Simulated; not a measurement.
**H7Si3: vertical spin-state energies, by script**

Which spin state of H7Si3 lies lowest at this geometry? Wanted for H7Si3: vertical spin-state energies.

Program: an electronic-structure code, driven from Python. Level of theory: r2SCAN+D3(BJ)/def2-TZVP. These are calculated values, not measurements.

**1. The structure**

Bond lengths: Si1–Si2 2.247 Å, Si2–Si3 2.278 Å, Si1–H4 1.437 Å, Si1–H5 1.549 Å, Si2–H6 1.509 Å, Si2–H7 1.499 Å, Si3–H8 1.453 Å, Si3–H9 1.523 Å, Si3–H10 1.528 Å. Angles (14 of 15 angles, heavy atoms first): Si1–Si2–Si3 104.2°, Si1–Si2–H6 110.8°, Si1–Si2–H7 112.1°, Si3–Si2–H6 111.4°, Si3–Si2–H7 111.0°, Si2–Si1–H4 111.2°, Si2–Si1–H5 110.7°, Si2–Si3–H8 112.1°, Si2–Si3–H9 110.9°, Si2–Si3–H10 110.9°, H6–Si2–H7 107.5°, H4–Si1–H5 107.2°, H8–Si3–H9 111.0°, H8–Si3–H10 106.5°.

The script holds or builds the structure itself.

**2. The code**

spin.py

```python
"""Gap between spin states of H7Si3 at one geometry."""

import dft

GEOMETRY = """
Si   -1.86310    0.56640   -0.52600
Si    0.37380    0.72980   -0.39680
Si    0.97790   -0.97340    0.99020
H    -2.25900   -0.68340   -1.11510
H    -2.44490    1.69460   -1.41390
H     0.78090    2.06860    0.16690
H     1.02770    0.58920   -1.73860
H     0.66120   -2.27540    0.42850
H     0.34420   -0.80440    2.36530
H     2.48450   -0.96320    1.24230
"""


def main() -> None:
    mol = dft.Crystal.molecule()
    for line in GEOMETRY.strip().splitlines():
        symbol, *xyz = line.split()
        mol = mol.atom(symbol, [float(v) for v in xyz])

    calc = (
        mol.calculation()
        .basis(gaussian="def2-TZVP")
        .functional("r2scan", dispersion="d3bj")
    )
    found = {}
    for unpaired in [1, 3]:
        rep = calc.spin("collinear", total=unpaired).run(threads=1, pin="off").report
        s = unpaired / 2
        found[unpaired] = rep["free_energy_ev"]
        print(f"2S+1 = {unpaired + 1}: E = {found[unpaired]:.5f} eV, <S^2> = {abs(rep['mean_field']['state']['spin_squared']):.3f} (pure state {s * (s + 1):.2f})")
    lowest = min(found, key=found.get)
    for unpaired, e in found.items():
        print(f"multiplicity {unpaired + 1}: {96.485332 * (e - found[lowest]):.1f} kJ/mol above the lowest")


if __name__ == "__main__":
    main()
```

**3. The run**

Started as:

```console
$ python spin.py
```

Standard output:

```text
DeckWarning: the engine holds no damping parameters fitted to this dispersion correction and functional, so the run takes those fitted to r2scan beside the three-body term, which d3bj leaves out (hamiltonian.dispersion, under Limitations)
2S+1 = 2: E = -23743.64808 eV, <S^2> = 0.757 (pure state 0.75)
2S+1 = 4: E = -23738.22194 eV, <S^2> = 3.765 (pure state 3.75)
multiplicity 2: 0.0 kJ/mol above the lowest
multiplicity 4: 523.5 kJ/mol above the lowest
```

(Warnings from the package without file and line.)

Wall time 26 s (1 thread of Intel Xeon 6975P-C (Granite Rapids), shared host); peak memory 0.5 GiB.

**4. Run by run**

One row for each of the 2 runs:

| run | 2S+1 | energy from run 1 (eV) | <S²> | SCF cycles | CPU time (s) |
| --- | --- | --- | --- | --- | --- |
| 1 | 2 | 0.0000 | 0.76 | 17 | 6.7 |
| 2 | 4 | 5.4261 | 3.76 | 65 | 18 |

**5. Outcome**

| quantity | value |
| --- | --- |
| runs compared | 2 |
| lowest | run 1 (2S+1 = 2) |
| next above it by | 5.426 eV |

What this shows: In order: multiplicity 2 (+0.00 eV) and multiplicity 4 (+5.43 eV), all at the one geometry. The geometry is a force-field or estimated start, not a minimum of this method, and the basis set is short of its limit. All parts are taken at fixed geometry, without zero-point energy. The species is open-shell (spin multiplicity 2). A dispersion term here runs with damping parameters fitted for another variant or functional.
